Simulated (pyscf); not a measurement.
HO–SiH₂–As(OH)–OH -> HO–As(OH)–OH + SiH₂ [singlet] (1,1-elimination; singlet surface; O–Si, As–Si broken, As–O formed). PySCF, gas phase, ωB97X-D3(BJ)/def2-SVP geometries. Energies in eV from the reactant's lowest minimum found.

```csv
level,barrier,reaction energy
ωB97X-D3(BJ)/def2-TZVP,2.28,+3.27
PBE/def2-TZVP,___,+2.98
r²SCAN/def2-TZVP,___,___
B3LYP-D3(BJ)/def2-TZVP,2.08,+3.00
M06-2X/def2-TZVP,2.10,+2.92
HF/def2-TZVP,2.60,+2.68
```

Question: What belongs in the gaps?

Answer: 
- PBE/def2-TZVP, barrier: 1.85
- r²SCAN/def2-TZVP, barrier: 2.05
- r²SCAN/def2-TZVP, reaction energy: +3.21

On the reactant side the descent ends in a point that may be a rotor saddle (no frequency run), 0.06 eV over the lowest minimum found and 2.22 eV under the saddle at ωB97X-D3(BJ)/def2-TZVP. On the product side the descent ends in an adduct with a O–Si contact, 1.12 eV under the separated species and 0.13 eV under the saddle at ωB97X-D3(BJ)/def2-TZVP. At all six levels the saddle lies under the separated products, which points to a path from their complex (located at ωB97X-D3(BJ) alone), and parting the products costs more than the saddle. What is counted as broken (O–Si) persists as a longer contact in the product adduct; parting that adduct is a step of its own. HO–SiH₂–As(OH)–OH lies 0.48 eV over its isomer HO–As(OH)–O–SiH₃ (electronic energy, ωB97M-D3(BJ)/def2-TZVP). One saddle was located; it need not be the lowest between these sides. Elements up to Kr have no core potential and no relativistic terms here.
